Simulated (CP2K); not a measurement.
**C3H6F2 (1,3-difluoropropane) at B3LYP/6-31G(d) (spherical functions)**

Aim: the energy change on altering one bond length of C3H6F2 (1,3-difluoropropane) at B3LYP/6-31G* (spherical functions), from 2 runs. 

Program for the calculation: CP2K 2026.2.

2 further runs of the same task are left out: 1 that didn't finish, 1 set aside as unsound or not needed.

### Step 1. The system as given

C3H6F2 has 11 atoms, charge 0, and is taken as a singlet. As SMILES, `FCCCF`. The coordinates come from a PBE0-D4/def2-TZVP relaxation. This is one conformer, not always the lowest.

Bond lengths: F1–C2 1.383 Å, C2–C3 1.509 Å, C3–C4 1.507 Å, C4–F5 1.386 Å, C2–H6 1.096 Å, C2–H7 1.093 Å, C3–H8 1.093 Å, C3–H9 1.095 Å, C4–H10 1.095 Å, C4–H11 1.093 Å. Some angles: F1–C2–C3 109.8°, C2–C3–C4 112.4°, C3–C4–F5 110.3°, F1–C2–H6 107.7°, F1–C2–H7 107.9°, C3–C2–H6 111.1°, C3–C2–H7 111.3°, C2–C3–H8 109.6°, C2–C3–H9 109.3°, C4–C3–H8 109.6°.

### Step 2. A single-point energy at B3LYP/6-31G(d) (spherical functions)

mol.inp

```
&global
   project mol
   run_type ENERGY
   print_level MEDIUM
&end global

&force_eval
   method QUICKSTEP
   &dft
      basis_set_file_name ./6_31gs.basis
      potential_file_name POTENTIAL
      &qs
         method GAPW
         eps_default 1.0E-10
      &end qs
      &mgrid
         cutoff 280
         rel_cutoff 50
         ngrids 4
      &end mgrid
      &poisson
         periodic NONE
         poisson_solver MULTIPOLE
      &end poisson
      &scf
         scf_guess ATOMIC
         eps_scf 1.0E-07
         max_scf 80
         added_mos 5
         &diagonalization
            algorithm STANDARD
         &end diagonalization
         &mixing
            method DIRECT_P_MIXING
            alpha 0.4
         &end mixing
      &end scf
      &xc
         &xc_functional
            &hyb_gga_xc_b3lyp
            &end hyb_gga_xc_b3lyp
         &end xc_functional
         &hf
            fraction 0.2
            &screening
               eps_schwarz 1.0E-10
            &end screening
            &memory
               max_memory 1050
            &end memory
         &end hf
      &end xc
      &print
         &moments
            periodic F
            reference COM
            max_moment 1
         &end moments
         &mo ON
            energies T
            occupation_numbers T
            ndigits 6
            &each
               qs_scf 0
            &end each
            add_last NUMERIC
         &end mo
         &lowdin ON
         &end lowdin
         &hirshfeld OFF
         &end hirshfeld
      &end print
   &end dft
   &subsys
      &cell
         abc 10.9 10.6 9.9
         periodic NONE
      &end cell
      &coord
         UNIT bohr
         F     -3.7121780     2.7074106    -0.2023897
         C     -1.3517211     1.8910489     0.5680517
         C     -0.7086473    -0.5646502    -0.7328358
         C      1.8283100    -1.5839684     0.0655735
         F      3.7333429     0.0759670    -0.6258773
         H     -1.4069011     1.6540773     2.6240737
         H      0.0151178     3.3671140     0.1022342
         H     -0.7335917    -0.2915847    -2.7809210
         H     -2.1506973    -1.9770315    -0.2779787
         H      1.9392369    -1.8294439     2.1180050
         H      2.2174046    -3.3977276    -0.8426289
      &end coord
      &topology
         &center_coordinates
         &end center_coordinates
      &end topology
      &kind F
         basis_set 6-31Gs
         potential ALL
         lebedev_grid 194
         radial_grid 100
      &end kind
      &kind C
         basis_set 6-31Gs
         potential ALL
         lebedev_grid 194
         radial_grid 100
      &end kind
      &kind H
         basis_set 6-31Gs
         potential ALL
         lebedev_grid 194
         radial_grid 100
      &end kind
   &end subsys
&end force_eval
```

On the command line:

```
$ OMP_NUM_THREADS=1 cp2k.psmp -i mol.inp > mol.out 2>&1
```

Standard output:

```text
CP2K| version string:                                       CP2K version 2026.2
[...]
 GLOBAL| Method name                                                        CP2K
[...]
 GLOBAL| Run type                                                         ENERGY
[...]
 DFT| Spin restricted Kohn-Sham (RKS) calculation                            RKS
 DFT| Multiplicity                                                             1
[...]
 DFT| Charge                                                                   0
[...]
 FUNCTIONAL| HYB_GGA_XC_B3LYP:
[...]
 QS| Method:                                                                GAPW
[...]
 QS| Density cutoff [a.u.]:                                                140.0
[...]
 QS| Relative density cutoff [a.u.]:                                        25.0
[...]
                             - Atoms:                                         11
[...]
                             - Spherical basis functions:                     82
[...]
 Number of electrons:                                                         42
[...]
     1 P_Mix/Diag. 0.40E+00    3.8     0.48856930      -318.3102719518 -3.18E+02
[...]
    14 DIIS/Diag.  0.47E-07    1.4     0.00000002      -317.5901564099 -2.27E-13
  *** SCF run converged in    14 steps ***
[...]
  Overlap energy of the core charge distribution:               0.00000492701392
  Self energy of the core charge distribution:               -304.92786297996633
  Core Hamiltonian energy:                                    -27.94607223119273
  Hartree energy:                                              78.05678099580831
  Exchange-correlation energy:                                -12.24689746745989
  Hartree-Fock Exchange energy:                                -7.57836536317267
[...]
                     Mulliken Population Analysis
 #  Atom  Element  Kind  Atomic population                           Net charge
       1     F        1          9.343570                             -0.343570
       2     C        2          5.904194                              0.095806
       3     C        2          6.338036                             -0.338036
       4     C        2          5.924303                              0.075697
       5     F        1          9.342326                             -0.342326
       6     H        3          0.876057                              0.123943
       7     H        3          0.855720                              0.144280
       8     H        3          0.834714                              0.165286
       9     H        3          0.848661                              0.151339
      10     H        3          0.870566                              0.129434
      11     H        3          0.861853                              0.138147
 # Total charge                             42.000000                 -0.000000
[...]
  Dipole moment [Debye]
    X=  0.2098408E+00 Y= -0.1603658E+01 Z=  0.7042868E+00  Total=      1.7640218
 ENERGY| Total FORCE_EVAL ( QS ) energy [hartree]           -317.590156409893098
[...]
```

Wall time 24 s (1 thread of Arm Neoverse V1, shared host); peak memory 0.65 GiB.

### Step 3. The distorted shape at the same level

qs.inp

```
&GLOBAL
   PROJECT_NAME qs
   RUN_TYPE ENERGY
   PRINT_LEVEL MEDIUM
&END GLOBAL

&FORCE_EVAL
   METHOD QS
   &DFT
      BASIS_SET_FILE_NAME ./6_31gs.basis
      POTENTIAL_FILE_NAME POTENTIAL
      &QS
         METHOD GAPW
         EPS_DEFAULT 1.0E-10
      &END QS
      &MGRID
         CUTOFF 280
         REL_CUTOFF 50
         NGRIDS 4
      &END MGRID
      &POISSON
         PERIODIC NONE
         POISSON_SOLVER MULTIPOLE
      &END POISSON
      &SCF
         SCF_GUESS ATOMIC
         EPS_SCF 1.0E-07
         MAX_SCF 80
         ADDED_MOS 3
         &DIAGONALIZATION
            ALGORITHM STANDARD
         &END DIAGONALIZATION
         &MIXING
            METHOD DIRECT_P_MIXING
            ALPHA 0.4
         &END MIXING
      &END SCF
      &XC
         &XC_FUNCTIONAL
            &HYB_GGA_XC_B3LYP
            &END HYB_GGA_XC_B3LYP
         &END XC_FUNCTIONAL
         &HF
            FRACTION 0.2
            &SCREENING
               EPS_SCHWARZ 1.0E-10
            &END SCREENING
            &MEMORY
               MAX_MEMORY 1050
            &END MEMORY
         &END HF
      &END XC
      # extra output
      &PRINT
         &MOMENTS
            PERIODIC F
            REFERENCE COM
            MAX_MOMENT 1
         &END MOMENTS
         &MO ON
            ENERGIES T
            OCCUPATION_NUMBERS T
            NDIGITS 6
            &EACH
               QS_SCF 0
            &END EACH
            ADD_LAST NUMERIC
         &END MO
         &LOWDIN ON
         &END LOWDIN
         &HIRSHFELD OFF
         &END HIRSHFELD
      &END PRINT
   &END DFT
   # atoms, cell and kinds
   &SUBSYS
      &CELL
         ABC 11 10.8 10
         PERIODIC NONE
      &END CELL
      &COORD
         UNIT bohr
         F     -3.8086599     3.0758430    -0.0072150
         C     -1.4482030     2.2594813     0.7632264
         C     -0.7086473    -0.5646502    -0.7328358
         C      1.8283100    -1.5839684     0.0655735
         F      3.7333429     0.0759670    -0.6258773
         H     -1.5033830     2.0225096     2.8192484
         H     -0.0813640     3.7355464     0.2974089
         H     -0.7335917    -0.2915847    -2.7809210
         H     -2.1506973    -1.9770315    -0.2779787
         H      1.9392369    -1.8294439     2.1180050
         H      2.2174046    -3.3977276    -0.8426289
      &END COORD
      &TOPOLOGY
         &CENTER_COORDINATES
         &END CENTER_COORDINATES
      &END TOPOLOGY
      &KIND F
         BASIS_SET 6-31Gs
         POTENTIAL ALL
         LEBEDEV_GRID 194
         RADIAL_GRID 100
      &END KIND
      &KIND C
         BASIS_SET 6-31Gs
         POTENTIAL ALL
         LEBEDEV_GRID 194
         RADIAL_GRID 100
      &END KIND
      &KIND H
         BASIS_SET 6-31Gs
         POTENTIAL ALL
         LEBEDEV_GRID 194
         RADIAL_GRID 100
      &END KIND
   &END SUBSYS
&END FORCE_EVAL
```

On the command line:

```
$ OMP_NUM_THREADS=1 cp2k.psmp -i qs.inp > qs.out 2>&1
```

Standard output, cut to the lines that bear on the results:

```text
CP2K| version string:                                       CP2K version 2026.2
[...]
 GLOBAL| Method name                                                        CP2K
[...]
 GLOBAL| Run type                                                         ENERGY
[...]
 DFT| Spin restricted Kohn-Sham (RKS) calculation                            RKS
 DFT| Multiplicity                                                             1
[...]
 DFT| Charge                                                                   0
[...]
 FUNCTIONAL| HYB_GGA_XC_B3LYP:
[...]
 QS| Method:                                                                GAPW
[...]
 QS| Density cutoff [a.u.]:                                                140.0
[...]
 QS| Relative density cutoff [a.u.]:                                        25.0
[...]
                             - Atoms:                                         11
[...]
                             - Spherical basis functions:                     82
[...]
 Number of electrons:                                                         42
[...]
     1 P_Mix/Diag. 0.40E+00    3.9     0.48580017      -318.1017744301 -3.18E+02
[...]
    14 DIIS/Diag.  0.81E-07    1.7     0.00000002      -317.5738011946 -4.55E-13
  *** SCF run converged in    14 steps ***
[...]
  Overlap energy of the core charge distribution:               0.00000483421766
  Self energy of the core charge distribution:               -304.92786297996633
  Core Hamiltonian energy:                                    -28.18408602831573
  Hartree energy:                                              78.27902075185959
  Exchange-correlation energy:                                -12.18916993891771
  Hartree-Fock Exchange energy:                                -7.56111472693540
[...]
                     Mulliken Population Analysis
 #  Atom  Element  Kind  Atomic population                           Net charge
       1     F        1          9.335673                             -0.335673
       2     C        2          5.922746                              0.077254
       3     C        2          6.344193                             -0.344193
       4     C        2          5.916936                              0.083064
[...]
  Dipole moment [Debye]
    X=  0.1491180E+00 Y= -0.1518827E+01 Z=  0.7466351E+00  Total=      1.6989804
 ENERGY| Total FORCE_EVAL ( QS ) energy [hartree]           -317.573801194646421
[...]
```

It took 27 s on 1 thread of Arm Neoverse V1, shared host; peak memory 0.74 GiB.

### Step 4. Outcome

Level: B3LYP/6-31G* (spherical functions).

| quantity | value |
| --- | --- |
| first shape: total energy | -317.59016 Eh |
| first shape: dipole moment | 1.76 D |
| first shape: HOMO energy | -8.65 eV |
| first shape: LUMO energy | 2.32 eV |
| first shape: HOMO–LUMO gap | 10.97 eV |
| distorted shape: total energy | -317.57380 Eh |
| distorted shape: dipole moment | 1.70 D |
| distorted shape: HOMO energy | -8.26 eV |
| distorted shape: LUMO energy | 2.38 eV |
| distorted shape: HOMO–LUMO gap | 10.64 eV |
| energy change with the C2–C3 bond stretched from 1.509 to 1.736 Å | 0.445 eV |

What this shows: With the C2–C3 bond stretched from 1.509 to 1.736 Å the energy rises by 0.45 eV (42.9 kJ/mol). The first shape isn't relaxed at this level, so the change isn't measured from a minimum.
